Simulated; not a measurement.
# AlNH4: a reaction over two bond lengths, part 2 of 2

A grid of calculations on AlH4N, to see where the energy is lowest and how it rises around there.

RHF-MP2, frozen core/def2-TZVP. The steps go on from the part before.

### 4 The run at (0.666 Å, 1.826 Å)

The input, input.yaml:

```yaml
crystal:
  periodic: [false, false, false]
  atoms:
    - { symbol: Al, position_ang: [-0.775669, 0.064174, -0.022362] }
    - { symbol: H, position_ang: [0.83451, 1.158041, -0.610035] }
    - { symbol: "N", position_ang: [0.471133, -0.962846, 0.490905] }
    - { symbol: H, position_ang: [1.005705, 0.585356, -0.316298] }
    - { symbol: H, position_ang: [-1.926535, 1.017536, -0.499058] }
    - { symbol: H, position_ang: [0.390957, -1.86226, 0.956848] }
basis:
  gaussian: { orbitals: def2-TZVP }
hamiltonian:
  xc: hf
output:
  forces: true
correlation:
  method: mp2
relax:
  f_tol: 0.02
  max_steps: 50
  escape_saddle: false
  constraints: [{ distance: [1, 3] }, { distance: [2, 3] }]
```

The run is started by

```console
$ dft run input.yaml --threads 1 --pin off --max-ram 2560MiB --backend cpu --events-out ev --progress --plain --runs-dir out
```

Log:

```text
Warning: RAYON_NUM_THREADS=1 ignored (pool sized by the plan → 1); use --threads N
The last accepted step is kept in <dir> (removed where the run ends without a failure and the disk answers)
Engine: dft, x86_64-unknown-linux-gnu
Functional definition: HF
  exchange = exact_x
  correlation = 0
these checks for a lower state are left out or cut short: cluster_reference
687 factors; integrals over basis functions are off by at most 3.1e-4 eV
mean field evaluation 1: about -8119.2979 eV, gradient 5.0e1 eV
mean field evaluation 2: about -8119.2984 eV, gradient 5.0e1 eV
mean field evaluation 4: about -8125.3116 eV, gradient 4.5e0 eV
mean field evaluation 8: about -8125.3969 eV, gradient 3.0e-3 eV
mean field -8125.39693199 eV, -298.6028296589 hartree, gradient 2.1e-6 eV, S^2 0.000000; 0 other end points of the search recorded, 0 dependent functions left out
6 core orbitals not correlated: weight in the atoms' cores, before any rotation towards them, 1.000 or more for the frozen orbitals, at most 0.000 for the correlated occupied ones
reference -8125.39693199 eV, -298.6028296589 hartree; 6, 6 occupied and 80, 80 virtual orbitals, 687 factors
second order -8.83394052 eV of doubles, -0.00000000 eV of singles
the calculation of the forces begins
relax step   1: F+E_penalty+E_count = -8134.23087252 eV  Δ(F+E_penalty+E_count) = +0.000e0 eV  max|allowed force component| = 1.126e-1 eV/Å  Δτ_max = 0.0000 Å  (48 SCF iters, accepted)
  distance H 1 - H 3 held at 0.666001 Å   reaction = -4.9505e0 eV/Å
  distance N 2 - H 3 held at 1.825999 Å   reaction = -8.9084e-1 eV/Å
these checks for a lower state are left out or cut short: starts, cluster_reference, orbital_swaps, neighbouring_geometries, increment
687 factors; integrals over basis functions are off by at most 3.1e-4 eV
mean field evaluation 16: about -8125.3966 eV, gradient 4.0e-2 eV
mean field -8125.39659620 eV, -298.6028173186 hartree, gradient 1.6e-6 eV, S^2 0.000000; 0 other end points of the search recorded, 0 dependent functions left out
6 core orbitals not correlated: weight in the atoms' cores, before any rotation towards them, 1.000 or more for the frozen orbitals, at most 0.000 for the correlated occupied ones
reference -8125.39659620 eV, -298.6028173186 hartree; 6, 6 occupied and 80, 80 virtual orbitals, 687 factors
second order -8.83651740 eV of doubles, -0.00000000 eV of singles
the calculation of the forces begins
relax step   2: F+E_penalty+E_count = -8134.23311360 eV  Δ(F+E_penalty+E_count) = -2.241e-3 eV  max|allowed force component| = 8.506e-2 eV/Å  Δτ_max = 0.0132 Å  (39 SCF iters, accepted)
  distance H 1 - H 3 held at 0.666001 Å   reaction = -4.9362e0 eV/Å
  distance N 2 - H 3 held at 1.825999 Å   reaction = -9.3626e-1 eV/Å
these checks for a lower state are left out or cut short: starts, cluster_reference, orbital_swaps, neighbouring_geometries, increment
687 factors; integrals over basis functions are off by at most 3.1e-4 eV
mean field -8125.39348662 eV, -298.6027030436 hartree, gradient 2.1e-6 eV, S^2 0.000000; 0 other end points of the search recorded, 0 dependent functions left out
6 core orbitals not correlated: weight in the atoms' cores, before any rotation towards them, 1.000 or more for the frozen orbitals, at most 0.000 for the correlated occupied ones
reference -8125.39348662 eV, -298.6027030436 hartree; 6, 6 occupied and 80, 80 virtual orbitals, 687 factors
second order -8.84160400 eV of doubles, -0.00000000 eV of singles
the calculation of the forces begins
relax step   3: F+E_penalty+E_count = -8134.23509061 eV  Δ(F+E_penalty+E_count) = -1.977e-3 eV  max|allowed force component| = 2.822e-2 eV/Å  Δτ_max = 0.0276 Å  (40 SCF iters, accepted)
  distance H 1 - H 3 held at 0.666001 Å   reaction = -4.8911e0 eV/Å
  distance N 2 - H 3 held at 1.825999 Å   reaction = -9.8601e-1 eV/Å
these checks for a lower state are left out or cut short: starts, cluster_reference, orbital_swaps, neighbouring_geometries, increment
687 factors; integrals over basis functions are off by at most 3.1e-4 eV
mean field evaluation 32: about -8125.3885 eV, gradient 3.7e-1 eV
mean field -8125.38944239 eV, -298.6025544209 hartree, gradient 1.5e-6 eV, S^2 0.000000; 0 other end points of the search recorded, 0 dependent functions left out
6 core orbitals not correlated: weight in the atoms' cores, before any rotation towards them, 1.000 or more for the frozen orbitals, at most 0.000 for the correlated occupied ones
reference -8125.38944239 eV, -298.6025544209 hartree; 6, 6 occupied and 80, 80 virtual orbitals, 687 factors
second order -8.84577730 eV of doubles, -0.00000000 eV of singles
the calculation of the forces begins
relax step   4: F+E_penalty+E_count = -8134.23521968 eV  Δ(F+E_penalty+E_count) = -1.291e-4 eV  max|allowed force component| = 2.793e-2 eV/Å  Δτ_max = 0.0072 Å  (39 SCF iters, accepted)
  distance H 1 - H 3 held at 0.666001 Å   reaction = -4.8831e0 eV/Å
  distance N 2 - H 3 held at 1.825999 Å   reaction = -1.0019e0 eV/Å
these checks for a lower state are left out or cut short: starts, cluster_reference, orbital_swaps, neighbouring_geometries, increment
687 factors; integrals over basis functions are off by at most 3.1e-4 eV
mean field -8125.38994245 eV, -298.6025727979 hartree, gradient 2.8e-6 eV, S^2 0.000000; 0 other end points of the search recorded, 0 dependent functions left out
6 core orbitals not correlated: weight in the atoms' cores, before any rotation towards them, 1.000 or more for the frozen orbitals, at most 0.000 for the correlated occupied ones
reference -8125.38994245 eV, -298.6025727979 hartree; 6, 6 occupied and 80, 80 virtual orbitals, 687 factors
second order -8.84523212 eV of doubles, -0.00000000 eV of singles
the calculation of the forces begins
relax step   5: F+E_penalty+E_count = -8134.23517457 eV  Δ(F+E_penalty+E_count) = +4.511e-5 eV  max|allowed force component| = 1.725e-2 eV/Å  Δτ_max = 0.0056 Å  (32 SCF iters, rejected (line search))
  distance H 1 - H 3 held at 0.666001 Å   reaction = -4.8847e0 eV/Å
  distance N 2 - H 3 held at 1.825999 Å   reaction = -1.0071e0 eV/Å
these checks for a lower state are left out or cut short: starts, cluster_reference, orbital_swaps, neighbouring_geometries, increment
687 factors; integrals over basis functions are off by at most 3.1e-4 eV
mean field -8125.39005230 eV, -298.6025768350 hartree, gradient 2.8e-6 eV, S^2 0.000000; 0 other end points of the search recorded, 0 dependent functions left out
6 core orbitals not correlated: weight in the atoms' cores, before any rotation towards them, 1.000 or more for the frozen orbitals, at most 0.000 for the correlated occupied ones
reference -8125.39005230 eV, -298.6025768350 hartree; 6, 6 occupied and 80, 80 virtual orbitals, 687 factors
second order -8.84522523 eV of doubles, -0.00000000 eV of singles
the calculation of the forces begins
relax step   6: F+E_penalty+E_count = -8134.23527754 eV  Δ(F+E_penalty+E_count) = -5.786e-5 eV  max|allowed force component| = 6.236e-3 eV/Å  Δτ_max = 0.0028 Å  (30 SCF iters, accepted)
  distance H 1 - H 3 held at 0.666001 Å   reaction = -4.8851e0 eV/Å
  distance N 2 - H 3 held at 1.825999 Å   reaction = -1.0039e0 eV/Å
these checks for a lower state are left out or cut short: cluster_reference
687 factors; integrals over basis functions are off by at most 3.1e-4 eV
mean field evaluation 64: about -8125.3892 eV, gradient 2.4e-1 eV
mean field -8125.39005230 eV, -298.6025768350 hartree, gradient 2.8e-6 eV, S^2 0.000000; 1 other end points of the search recorded, 0 dependent functions left out
6 core orbitals not correlated: weight in the atoms' cores, before any rotation towards them, 1.000 or more for the frozen orbitals, at most 0.000 for the correlated occupied ones
reference -8125.39005230 eV, -298.6025768350 hartree; 6, 6 occupied and 80, 80 virtual orbitals, 687 factors
second order -8.84522523 eV of doubles, -0.00000000 eV of singles
the calculation of the forces begins
Total energy: -8134.23527754 eV, -298.9276328668 hartree
Atom 0 at    -0.806653     0.037197    -0.008001 Å, force    -0.006236     0.005573    -0.002854 eV/Å
Atom 1 at     0.855564     1.167222    -0.615021 Å, force    -1.106680     4.233179    -2.172305 eV/Å
Atom 2 at     0.473071    -0.958448     0.488697 Å, force    -0.289537    -0.852573     0.444479 eV/Å
Atom 3 at     1.006267     0.590061    -0.318827 Å, force     1.398237    -3.382210     1.728573 eV/Å
Atom 4 at    -1.921015     1.023927    -0.502427 Å, force     0.003656    -0.001864     0.000939 eV/Å
Atom 5 at     0.392867    -1.859958     0.955579 Å, force     0.000560    -0.002106     0.001168 eV/Å
Dipole moment:    -0.416568     0.268404    -0.132911 e Å
Checks for a lower state left out: cluster_reference
```

Wall time 13 s (1 thread of Intel Xeon Platinum 8488C (Sapphire Rapids), shared host); peak memory 0.17 GiB.

Along the way:

```
step  energy from step 1 (eV)  largest force component (eV/Å)
   1                   0.0000                          0.1126
   2                  -0.0022                          0.0851
   3                  -0.0042                          0.0282
   4                  -0.0043                          0.0279
   5                  -0.0043                          0.0173
   6                  -0.0044                          0.0062
```

Distances of close pairs at the start and the end, largest changes first:

```
  bond  before (Å)  after (Å)  change (Å)
Al1–H4       1.879      1.921      +0.041
 N3–H6       1.016      1.018      +0.002
Al1–N3       1.695      1.696      +0.001
Al1–H5       1.569      1.568      -0.000
 H2–H4       0.666      0.666      +0.000
```

Energy on the map's scale: 0.10 eV.

### 5 Point (2.466 Å, 0.985 Å)

The input, input.yaml:

```yaml
crystal:
  periodic: [false, false, false]
  atoms:
    - { symbol: Al, position_ang: [-0.548456, 0.567797, -0.286105] }
    - { symbol: H, position_ang: [0.535734, 1.575359, -0.821443] }
    - { symbol: "N", position_ang: [0.439574, -0.731226, 0.371839] }
    - { symbol: H, position_ang: [1.38348, -0.48678, 0.232154] }
    - { symbol: H, position_ang: [-2.115556, 0.690453, -0.327699] }
    - { symbol: H, position_ang: [0.305326, -1.615603, 0.831252] }
basis:
  gaussian: { orbitals: def2-TZVP }
hamiltonian:
  xc: hf
output:
  forces: true
correlation:
  method: mp2
relax:
  f_tol: 0.02
  max_steps: 50
  escape_saddle: false
  constraints: [{ distance: [1, 3] }, { distance: [2, 3] }]
```

The run is started by

```console
$ dft run input.yaml --threads 1 --pin off --max-ram 2560MiB --backend cpu --events-out ev --progress --plain --runs-dir out
```

Log:

```text
Warning: RAYON_NUM_THREADS=1 ignored (pool sized by the plan → 1); use --threads N
The last accepted step is kept in <dir> (removed where the run ends without a failure and the disk answers)
Engine: dft, x86_64-unknown-linux-gnu
Functional definition: HF
  exchange = exact_x
  correlation = 0
these checks for a lower state are left out or cut short: cluster_reference
691 factors; integrals over basis functions are off by at most 5.5e-4 eV
mean field evaluation 1: about -8126.2582 eV, gradient 3.7e1 eV
mean field evaluation 2: about -8126.2587 eV, gradient 3.7e1 eV
mean field evaluation 4: about -8129.2371 eV, gradient 2.3e0 eV
mean field evaluation 8: about -8129.2627 eV, gradient 4.6e-5 eV
mean field -8129.26272780 eV, -298.7448950344 hartree, gradient 2.2e-6 eV, S^2 0.000000; 0 other end points of the search recorded, 0 dependent functions left out
6 core orbitals not correlated: weight in the atoms' cores, before any rotation towards them, 1.000 or more for the frozen orbitals, at most 0.000 for the correlated occupied ones
reference -8129.26272780 eV, -298.7448950344 hartree; 6, 6 occupied and 80, 80 virtual orbitals, 691 factors
second order -8.01186267 eV of doubles, -0.00000000 eV of singles
the calculation of the forces begins
relax step   1: F+E_penalty+E_count = -8137.27459047 eV  Δ(F+E_penalty+E_count) = +0.000e0 eV  max|allowed force component| = 1.781e-1 eV/Å  Δτ_max = 0.0000 Å  (38 SCF iters, accepted)
  distance H 1 - H 3 held at 2.466000 Å   reaction = -4.9860e-1 eV/Å
  distance N 2 - H 3 held at 0.985000 Å   reaction = -1.3428e0 eV/Å
these checks for a lower state are left out or cut short: starts, cluster_reference, orbital_swaps, neighbouring_geometries, increment
691 factors; integrals over basis functions are off by at most 5.5e-4 eV
mean field evaluation 16: about -8129.2647 eV, gradient 4.2e-2 eV
mean field -8129.26471248 eV, -298.7449679701 hartree, gradient 2.5e-6 eV, S^2 0.000000; 0 other end points of the search recorded, 0 dependent functions left out
6 core orbitals not correlated: weight in the atoms' cores, before any rotation towards them, 1.000 or more for the frozen orbitals, at most 0.000 for the correlated occupied ones
reference -8129.26471248 eV, -298.7449679701 hartree; 6, 6 occupied and 80, 80 virtual orbitals, 691 factors
second order -8.01190458 eV of doubles, -0.00000000 eV of singles
the calculation of the forces begins
relax step   2: F+E_penalty+E_count = -8137.27661706 eV  Δ(F+E_penalty+E_count) = -2.027e-3 eV  max|allowed force component| = 5.180e-2 eV/Å  Δτ_max = 0.0156 Å  (34 SCF iters, accepted)
  distance H 1 - H 3 held at 2.466000 Å   reaction = -5.2227e-1 eV/Å
  distance N 2 - H 3 held at 0.985000 Å   reaction = -1.3156e0 eV/Å
these checks for a lower state are left out or cut short: starts, cluster_reference, orbital_swaps, neighbouring_geometries, increment
691 factors; integrals over basis functions are off by at most 5.5e-4 eV
mean field -8129.26492110 eV, -298.7449756366 hartree, gradient 1.2e-6 eV, S^2 0.000000; 0 other end points of the search recorded, 0 dependent functions left out
6 core orbitals not correlated: weight in the atoms' cores, before any rotation towards them, 1.000 or more for the frozen orbitals, at most 0.000 for the correlated occupied ones
reference -8129.26492110 eV, -298.7449756366 hartree; 6, 6 occupied and 80, 80 virtual orbitals, 691 factors
second order -8.01196136 eV of doubles, -0.00000000 eV of singles
the calculation of the forces begins
relax step   3: F+E_penalty+E_count = -8137.27688246 eV  Δ(F+E_penalty+E_count) = -2.654e-4 eV  max|allowed force component| = 2.461e-2 eV/Å  Δτ_max = 0.0033 Å  (28 SCF iters, accepted)
  distance H 1 - H 3 held at 2.466000 Å   reaction = -5.2228e-1 eV/Å
  distance N 2 - H 3 held at 0.985000 Å   reaction = -1.3044e0 eV/Å
these checks for a lower state are left out or cut short: starts, cluster_reference, orbital_swaps, neighbouring_geometries, increment
691 factors; integrals over basis functions are off by at most 5.5e-4 eV
mean field evaluation 32: about -8129.2650 eV, gradient 2.5e-1 eV
mean field -8129.26517964 eV, -298.7449851379 hartree, gradient 1.1e-6 eV, S^2 0.000000; 0 other end points of the search recorded, 0 dependent functions left out
6 core orbitals not correlated: weight in the atoms' cores, before any rotation towards them, 1.000 or more for the frozen orbitals, at most 0.000 for the correlated occupied ones
reference -8129.26517964 eV, -298.7449851379 hartree; 6, 6 occupied and 80, 80 virtual orbitals, 691 factors
second order -8.01177420 eV of doubles, -0.00000000 eV of singles
the calculation of the forces begins
relax step   4: F+E_penalty+E_count = -8137.27695384 eV  Δ(F+E_penalty+E_count) = -7.138e-5 eV  max|allowed force component| = 1.266e-2 eV/Å  Δτ_max = 0.0059 Å  (27 SCF iters, accepted)
  distance H 1 - H 3 held at 2.466000 Å   reaction = -5.1206e-1 eV/Å
  distance N 2 - H 3 held at 0.985000 Å   reaction = -1.2987e0 eV/Å
these checks for a lower state are left out or cut short: cluster_reference
691 factors; integrals over basis functions are off by at most 5.5e-4 eV
mean field -8129.26517964 eV, -298.7449851379 hartree, gradient 1.1e-6 eV, S^2 0.000000; 1 other end points of the search recorded, 0 dependent functions left out
6 core orbitals not correlated: weight in the atoms' cores, before any rotation towards them, 1.000 or more for the frozen orbitals, at most 0.000 for the correlated occupied ones
reference -8129.26517964 eV, -298.7449851379 hartree; 6, 6 occupied and 80, 80 virtual orbitals, 691 factors
second order -8.01177420 eV of doubles, -0.00000000 eV of singles
the calculation of the forces begins
Total energy: -8137.27695384 eV, -299.0394124092 hartree
Atom 0 at    -0.543576     0.579127    -0.291789 Å, force    -0.012662    -0.001085     0.000540 eV/Å
Atom 1 at     0.540532     1.575499    -0.821773 Å, force    -0.164852     0.428097    -0.219025 eV/Å
Atom 2 at     0.431273    -0.728410     0.370564 Å, force    -1.244299    -0.310424     0.177888 eV/Å
Atom 3 at     1.377191    -0.490009     0.234084 Å, force     1.425730    -0.116516     0.040478 eV/Å
Atom 4 at    -2.112172     0.677369    -0.321034 Å, force    -0.002904    -0.001127     0.000791 eV/Å
Atom 5 at     0.306854    -1.613577     0.829946 Å, force    -0.001014     0.001055    -0.000673 eV/Å
Dipole moment:     0.043839    -0.172654     0.088686 e Å
Checks for a lower state left out: cluster_reference
```

Run time: 6.5 s. Hardware: 1 thread of Intel Xeon Platinum 8488C (Sapphire Rapids), shared host; peak memory 0.17 GiB.

Energy on the map's scale: −2.94 eV.

### 6 The map

121 points were computed. Energies in eV, from a guessed transition structure relaxed with its forming and breaking bonds held:

```
distance N3–H4 (bond that breaks) (Å) ↓, distance H2–H4 (bond that forms) (Å) →  0.666  0.767  0.907  1.066  1.239  1.423  1.617  1.819  2.028  2.244  2.466
                                                                          2.118  −0.09  −0.26   0.00   0.59   1.15   1.52   1.84   2.05   2.08   2.06   2.02
                                                                          1.970  −0.01  −0.22   0.00   0.51   0.96   1.26   1.49   1.59   1.58   1.54   1.49
                                                                          1.826   0.10  −0.15   0.00   0.39   0.72   0.93   1.04   1.06   1.01   0.95   0.89
                                                                          1.686   0.28  −0.04  −0.01   0.22   0.41   0.51   0.52   0.47   0.39   0.30   0.23
                                                                          1.552   0.51   0.09  −0.04   0.00   0.04   0.03  −0.05  −0.17  −0.28  −0.39  −0.47
                                                                          1.423   0.81   0.25  −0.08  −0.24  −0.36  −0.50  −0.66  −0.83  −0.98  −1.10  −1.19
                                                                          1.300   1.18   0.44  −0.11  −0.48  −0.76  −1.02  −1.26  −1.47  −1.65  −1.79  −1.89
                                                                          1.184   1.63   0.69  −0.09  −0.66  −1.10  −1.46  −1.76  −2.02  −2.22  −2.37  −2.49
                                                                          1.078   2.17   1.05   0.06  −0.68  −1.26  −1.71  −2.07  −2.35  −2.57  −2.74  −2.87
                                                                          0.985   2.84   1.59   0.42  −0.46  −1.14  −1.66  −2.07  −2.38  −2.62  −2.80  −2.94
                                                                          0.918   3.54   2.21   0.94  −0.04  −0.79  −1.36  −1.79  −2.13  −2.38  −2.57  −2.71
```

On the same grid, dipole moment (D):

```
distance N3–H4 (bond that breaks) (Å) ↓, distance H2–H4 (bond that forms) (Å) →  0.666  0.767  0.907  1.066  1.239  1.423  1.617  1.819  2.028  2.244  2.466
                                                                          2.118   2.54   2.50   2.42   2.23   1.90   1.67   1.75   1.86   1.88   1.87   1.89
                                                                          1.970   2.51   2.43   2.28   1.89   1.42   1.32   1.41   1.56   1.64   1.66   1.69
                                                                          1.826   2.46   2.33   2.06   1.48   1.01   0.96   1.11   1.31   1.42   1.48   1.51
                                                                          1.686   2.38   2.18   1.77   1.08   0.64   0.64   0.88   1.10   1.23   1.32   1.37
                                                                          1.552   2.25   1.97   1.44   0.77   0.32   0.41   0.69   0.92   1.07   1.17   1.26
                                                                          1.423   2.03   1.68   1.13   0.58   0.11   0.27   0.57   0.78   0.94   1.06   1.17
                                                                          1.300   1.72   1.37   0.93   0.53   0.25   0.32   0.52   0.70   0.84   0.97   1.09
                                                                          1.184   1.35   1.12   0.85   0.61   0.46   0.45   0.54   0.67   0.79   0.91   1.02
                                                                          1.078   1.05   0.98   0.87   0.73   0.63   0.59   0.61   0.68   0.77   0.87   0.98
                                                                          0.985   0.90   0.94   0.92   0.86   0.78   0.73   0.71   0.73   0.78   0.86   0.96
                                                                          0.918   0.88   0.95   0.98   0.94   0.88   0.82   0.78   0.77   0.80   0.86   0.94
```

Energy (eV) at eleven even steps along the easiest path on the interpolated surface, from (0.767 Å, 2.118 Å): −0.26, −0.22, −0.14, −0.05, −0.12, −0.70, −1.69, −2.27, −2.59, −2.80, −2.95.

### 7 Outcome

What follows sums up all 2 parts.

| quantity | value |
| --- | --- |
| lowest point | (2.466 Å, 0.985 Å), −2.94 eV |
| highest computed point | (0.666 Å, 0.918 Å), 6.48 eV above the lowest |
| dipole moment (D) | 0.11 at (1.239 Å, 1.423 Å) to 2.54 at (0.666 Å, 2.118 Å); 0.96 at the lowest point |
| time for the whole task | 24 min on 1 thread, shared host |

**Reading.** The lowest computed point is at (2.466 Å, 0.985 Å), −2.94 eV from a guessed transition structure relaxed with its forming and breaking bonds held. It lies at the edge of the scanned range, so the true minimum may lie outside. The highest computed point, (0.666 Å, 0.918 Å), lies 6.48 eV above the lowest. Two valleys reach the map's edge, at (0.767 Å, 2.118 Å) and at (2.466 Å, 0.985 Å). On the interpolated surface the pass between them lies about 0.23 eV above the first of these points and 2.9 eV above the second. In part of the range the restricted solution is unstable, so energies in the stretched regions are not reliable (too high at mean-field level, often too low with perturbative triples).
